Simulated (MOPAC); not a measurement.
**C6H12 (trans-3-Methyl-2-pentene) at PM6-DH2X**

Aim: the vertical ionisation energy of C6H12 (trans-3-Methyl-2-pentene) at PM6-DH2X, from 2 runs. 

The results are computed with MOPAC 23.2.5.

5 further runs of the same task are left out: 5 set aside as unsound or not needed.

## (1) The molecule

C6H12 has 18 atoms, charge 0, and is taken as a singlet. SMILES: `C/C=C(\C)CC`. The shape was relaxed beforehand at PM6-DH2X. This is one conformer, not always the lowest.

Some bond lengths: C1–C2 1.492 Å, C2–C3 1.343 Å, C3–C4 1.497 Å, C3–C5 1.510 Å, C5–C6 1.529 Å, C1–H7 1.099 Å, C1–H8 1.099 Å, C1–H9 1.097 Å, C2–H10 1.089 Å, C4–H11 1.096 Å, C4–H12 1.099 Å, C4–H13 1.099 Å, C5–H14 1.109 Å, C5–H15 1.109 Å, C6–H16 1.095 Å, C6–H17 1.097 Å. Some angles: C1–C2–C3 124.4°, C2–C3–C4 122.9°, C2–C3–C5 120.9°, C4–C3–C5 116.1°, C3–C5–C6 111.4°, C1–C2–H10 114.8°, C3–C2–H10 120.9°, C2–C1–H7 111.7°, C2–C1–H8 111.1°, C2–C1–H9 111.9°.

## (2) Vibrational wavenumbers at PM6-DH2X

run.mop reads:

```
PM6-DH2X FORCE THERMO(200,600,200) AUX(PRECISION=6) THREADS=1
trans-3-Methyl-2-pentene, PM6-DH2X

C      2.160414 1     0.342922 1     1.231516 1
C      0.949464 1     0.810511 1     0.496855 1
C      0.169874 1     0.021577 1    -0.259894 1
C      0.436470 1    -1.438260 1    -0.457198 1
C     -1.039201 1     0.578711 1    -0.971841 1
C     -2.327447 1     0.262870 1    -0.211878 1
H      2.847877 1    -0.206983 1     0.573939 1
H      1.888209 1    -0.332482 1     2.055182 1
H      2.723038 1     1.177980 1     1.665819 1
H      0.722012 1     1.868556 1     0.619155 1
H     -0.390311 1    -1.954794 1    -0.958951 1
H      0.601263 1    -1.947430 1     0.502399 1
H      1.338209 1    -1.592464 1    -1.065909 1
H     -1.094257 1     0.166382 1    -1.999980 1
H     -0.944447 1     1.675981 1    -1.102919 1
H     -3.203343 1     0.666630 1    -0.730210 1
H     -2.308314 1     0.692418 1     0.797064 1
H     -2.473790 1    -0.817675 1    -0.100113 1
```

Command:

```bash
$ mopac run.mop
```

run.out:

```text
MOPAC v23.2.5
PM6-DH2X CALCULATION RESULTS
[...]
           Empirical Formula: C6 H12  =    18 atoms
      MOLECULAR POINT GROUP   :   C1
[...]
 DIPOLE           X         Y         Z       TOTAL
 POINT-CHG.     0.069     0.418     0.036     0.425
 HYBRID        -0.099     0.125     0.058     0.170
 SUM           -0.030     0.543     0.094     0.552
          GRADIENT NORM =   0.01661
[...]
          ZERO POINT ENERGY      94.298 KCAL/MOL
[...]
 FREQUENCY            46.29         C  5 -- C  6         +14.4% (999.0%)      0.0%
[...]
 FREQUENCY            63.48         C  1 -- H  8         +24.5% (775.9%)      0.0%
[...]
 FREQUENCY          2755.49         C  2 -- H 10         +91.5% ( 96.5%)     99.9%
[...]
 FREQUENCY          2785.36         C  1 -- H  9         +31.4% ( 54.1%)     96.3%
[...]
 FREQUENCY          2786.59         C  4 -- H 11         +31.5% ( 54.0%)     96.3%
[...]
 FREQUENCY          2789.02         C  6 -- H 18         +32.3% ( 54.7%)     95.8%
[...]
   TEMP. (K)   PARTITION FUNCTION   H.O.F.    ENTHALPY  HEAT CAPACITY ENTROPY
                                   KCAL/MOL   CAL/MOLE    CAL/K/MOL  CAL/K/MOL
 298.00  VIB.     0.6741D+03                  3732.2487    23.5287    25.4678
         ROT.     0.1835D+06                   888.2803     2.9808    27.0660
         INT.     0.1237D+09                  4620.5291    26.5095    52.5339
         TRA.     0.7464D+27                  1480.4672     4.9680    39.2018
         TOT.                      -17.332    6100.9962    31.4775    91.7356
 200.00  VIB.     0.7931D+02                  1815.3825    15.9712    17.7676
         ROT.     0.1009D+06                   596.1613     2.9808    25.8774
[...]
           FORCE CONSTANT IN CARTESIAN COORDINATES (Millidynes/A)
    ATOM   CHEMICAL       X               Y               Z
   NUMBER   SYMBOL  FORCE CONSTANT  FORCE CONSTANT  FORCE CONSTANT
      1       C        7.667662        6.407098        5.952235
      2       C       10.243400       11.179094        2.241924
      3       C       10.197745       12.461806        2.739250
      4       C        6.564215        7.486922        5.985754
      5       C        7.548860        6.654960        6.951599
      6       C        6.505741        6.291267        6.971969
      7       H        1.223541        1.718223        2.405503
      8       H        1.182703        0.946806        3.186716
      9       H        1.249338        3.560189        0.585412
     10       H        1.434982        3.693576        0.337810
[...]
 * JOB ENDED NORMALLY *
[...]
```

Wall time 0.22 s (1 thread of Intel Xeon 6975P-C (Granite Rapids), shared host).

## (3) The doublet cation: a single-point energy at PM6-DH2X

c6h12.mop reads:

```
PM6-DH2X CHARGE=1 UHF 1SCF DOUBLET DISP THREADS=1 AUX(PRECISION=6)


C      2.160414 +1     0.342922 +1     1.231516 +1
C      0.949464 +1     0.810511 +1     0.496855 +1
C      0.169874 +1     0.021577 +1    -0.259894 +1
C      0.436470 +1    -1.438260 +1    -0.457198 +1
C     -1.039201 +1     0.578711 +1    -0.971841 +1
C     -2.327447 +1     0.262870 +1    -0.211878 +1
H      2.847877 +1    -0.206983 +1     0.573939 +1
H      1.888209 +1    -0.332482 +1     2.055182 +1
H      2.723038 +1     1.177980 +1     1.665819 +1
H      0.722012 +1     1.868556 +1     0.619155 +1
H     -0.390311 +1    -1.954794 +1    -0.958951 +1
H      0.601263 +1    -1.947430 +1     0.502399 +1
H      1.338209 +1    -1.592464 +1    -1.065909 +1
H     -1.094257 +1     0.166382 +1    -1.999980 +1
H     -0.944447 +1     1.675981 +1    -1.102919 +1
H     -3.203343 +1     0.666630 +1    -0.730210 +1
H     -2.308314 +1     0.692418 +1     0.797064 +1
H     -2.473790 +1    -0.817675 +1    -0.100113 +1
```

Command:

```bash
$ mopac c6h12.mop
```

c6h12.out:

```text
MOPAC v23.2.5
PM6-DH2X CALCULATION RESULTS
[...]
           Empirical Formula: C6 H12  =    18 atoms
      MOLECULAR POINT GROUP   :   C1
[...]
     SCF FIELD WAS ACHIEVED
[...]
                              SUM =        180.92749 KCAL/MOL = FINAL HEAT OF FORMATION
          TOTAL ENERGY            =       -889.85127 EV
          ELECTRONIC ENERGY       =      -4148.71292 EV
          CORE-CORE REPULSION     =       3258.86165 EV
          COSMO AREA              =        146.29 SQUARE ANGSTROMS
          COSMO VOLUME            =        138.86 CUBIC ANGSTROMS
          IONIZATION POTENTIAL    =         16.046412 EV
          ALPHA SOMO LUMO (EV)    =        -16.046 -5.801
          BETA  SOMO LUMO (EV)    =        -16.545 -8.074
          NO. OF ALPHA ELECTRONS  =         18
          NO. OF BETA  ELECTRONS  =         17
          MOLECULAR WEIGHT        =         84.1608         POINT GROUP:  C1
[...]
                             CARTESIAN COORDINATES
   1    C        2.160414000     0.342922000     1.231516000
   2    C        0.949464000     0.810511000     0.496855000
   3    C        0.169874000     0.021577000    -0.259894000
   4    C        0.436470000    -1.438260000    -0.457198000
   5    C       -1.039201000     0.578711000    -0.971841000
   6    C       -2.327447000     0.262870000    -0.211878000
   7    H        2.847877000    -0.206983000     0.573939000
   8    H        1.888209000    -0.332482000     2.055182000
   9    H        2.723038000     1.177980000     1.665819000
  10    H        0.722012000     1.868556000     0.619155000
  11    H       -0.390311000    -1.954794000    -0.958951000
  12    H        0.601263000    -1.947430000     0.502399000
  13    H        1.338209000    -1.592464000    -1.065909000
[...]
              NET ATOMIC CHARGES AND DIPOLE CONTRIBUTIONS
  ATOM NO.   TYPE          CHARGE      No. of ELECS.   s-Pop       p-Pop
    1          C          -0.511817        4.5118     1.08941     3.42241
    2          C           0.044782        3.9552     1.15812     2.79710
    3          C           0.348701        3.6513     1.15226     2.49904
    4          C          -0.562086        4.5621     1.09610     3.46599
    5          C          -0.349658        4.3497     1.09818     3.25148
    6          C          -0.420033        4.4200     1.08121     3.33883
    7          H           0.218100        0.7819     0.78190
    8          H           0.227614        0.7724     0.77239
    9          H           0.214986        0.7850     0.78501
   10          H           0.194546        0.8055     0.80545
   11          H           0.221511        0.7785     0.77849
   12          H           0.222140        0.7779     0.77786
[...]
 DIPOLE           X         Y         Z       TOTAL
 POINT-CHG.     1.731     0.007     0.426     1.783
 HYBRID         0.222    -0.031     0.011     0.225
 SUM            1.954    -0.024     0.437     2.002
[...]
                    (S**2)  =    0.751857
[...]
 * JOB ENDED NORMALLY *
[...]
```

Wall time 0.04 s (1 thread of Intel Xeon 6975P-C (Granite Rapids), shared host).

## (4) Outcome

At PM6-DH2X:

```
                                          quantity           value
                run 2, PM6-DH2X: heat of formation  -17.3 kcal/mol
       run 2, PM6-DH2X: lowest harmonic wavenumber         46 cm⁻¹
      run 2, PM6-DH2X: highest harmonic wavenumber       2789 cm⁻¹
                run 2, PM6-DH2X: zero-point energy    394.5 kJ/mol
                      doublet cation: total energy    -32.70143 Eh
        doublet cation: HOMO energy (over α and β)       -16.05 eV
        doublet cation: LUMO energy (over α and β)        -8.07 eV
                 doublet cation: dispersion energy    -4.94 kJ/mol
                 doublet cation: heat of formation  180.9 kcal/mol
                              doublet cation: ⟨S²⟩           0.752
vertical ionisation energy (to the doublet cation)        8.597 eV
```

In words: The vertical ionisation energy comes to 8.60 eV (198 kcal/mol). All 48 modes (run 2, PM6-DH2X) are real, so the shape is a minimum at this level.
